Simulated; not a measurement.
in.yaml

```yaml
crystal:
  periodic: [false, false, false]
  atoms:
    - {symbol: Si, position_ang: [0.000000, 0.000000, -0.659267]}
    - {symbol: Be, position_ang: [0.000000, 0.000000, -2.738467]}
    - {symbol: H, position_ang: [0.000000, 0.000000, 3.397733]}
basis:
  gaussian: {orbitals: 6-31G}
magnetization: {spin_polarized: false, initial_magnetization: 3}
correlation: {active_space: {window: {electrons: 7, orbitals: 6}}}
```

```sh
$ dft run in.yaml --threads 1 --pin off --events-out ev --progress --plain --max-ram 2393MiB
```

Log:

```
298 factors; integrals over basis functions are off by at most 2.3e-4 eV
mean field evaluation 1: about -8268.9455 eV, gradient 7.1e0 eV
mean field evaluation 2: about -8268.9494 eV, gradient 7.1e0 eV
mean field evaluation 4: about -8269.4482 eV, gradient 2.1e0 eV
mean field evaluation 8: about -8269.5192 eV, gradient 1.4e-1 eV
mean field evaluation 16: about -8269.4312 eV, gradient 1.8e0 eV
mean field evaluation 32: about -8269.4578 eV, gradient 1.2e0 eV
mean field -8269.52007863 eV, -303.8992576075 hartree, gradient 8.1e-7 eV, S^2 3.750000; 6 other end points of the search recorded, 0 dependent functions left out
reference -8269.52007863 eV, -303.8992576075 hartree; 11, 8 occupied and 13, 16 virtual orbitals, 298 factors
state -8270.44632251 eV, -303.9332964424 hartree
Total energy: -8270.44632251 eV, -303.9332964424 hartree
```

Natural occupations: 1.9986 1.6413 1.0000 1.0000 1.0000 0.3601.

Ran on 1 thread of Arm Neoverse V1, shared host: 0.34 s wall, 0.17 GiB peak host memory.
